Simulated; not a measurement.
The P1–H2 bond of PH3 (SMILES P) is stretched (multiplicity 1, the rest rigid).
Geometry at rest (charge 0, multiplicity 1):
```xyz
4

P     -0.00103     0.00010     0.12823
H     -0.48091     1.08788    -0.64594
H      1.19075    -0.12374    -0.63151
H     -0.69435    -0.96568    -0.64601
```

Correlated levels freeze the cores.

Run with an electronic-structure code (Gaussian orbitals). Each number belongs to the level named beside it.

FIC-MRCISD+Q on CASSCF(2,2)/cc-pV(T+d)Z, total energies (hartree):

```csv
R (Å),CASSCF,MRCISD,weight c² of the reference
1.419,-342.504532,-342.679813,0.91963
2.483,-342.412603,-342.577646,0.91910
4.540,-342.383305,-342.544714,0.92033
```

### Question
Add the Davidson correction (E_MRCISD − E_CASSCF)(1 − c²)/c² and give the energies above the first point at the three levels.

### Answer

Corrections (hartree): -0.015319, -0.014527, -0.013972. Above the first point (kcal/mol):
- R = 2.483 Å: CASSCF 57.7, MRCISD 64.1, with the correction 64.6
- R = 4.540 Å: CASSCF 76.1, MRCISD 84.8, with the correction 85.6

The program is a quantum-chemistry and plane-wave code.
